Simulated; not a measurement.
Reaction (substitution at a C–C bond): `C/C(F)=C\O` + NH₃ → `N/C(F)=C\O` + CH₄

Program: an electronic-structure code. Geometries: PBE0-D4/def2-TZVP. ΔE: electronic, gas phase. CCSD(T)/CBS adds triple-zeta CCSD(T) − MP2 to the extrapolated MP2 energy (def2 sets, frozen cores). This one scheme is used for every species. Double bonds are as drawn, so ΔE can hold a change between cis and trans. One conformer a species, not always the lowest.

```tsv
species	SCS-MP2/def2-TZVPP energy (Eh)
`C/C(F)=C\O`	-291.86891
NH₃	-56.45777
`N/C(F)=C\O`	-307.90762
CH₄	-40.42031
```

Work out ΔE.

ΔE = (-307.90762) + (-40.42031) − (-291.86891) − (-56.45777) = -0.00125 Eh = -0.8 kcal/mol. CCSD(T)/CBS gives -0.3 kcal/mol.

Largest T1 diagnostic among the species: 0.012.

Wall-clock times of runs on species here: CCSD(T)/def2-TZVPP single point (4 runs), 0.55 s to 2.5 min each. They ran on 2 to 4 threads of various AMD EPYC and Arm Neoverse processors (where recorded). Some shared hosts; development build.
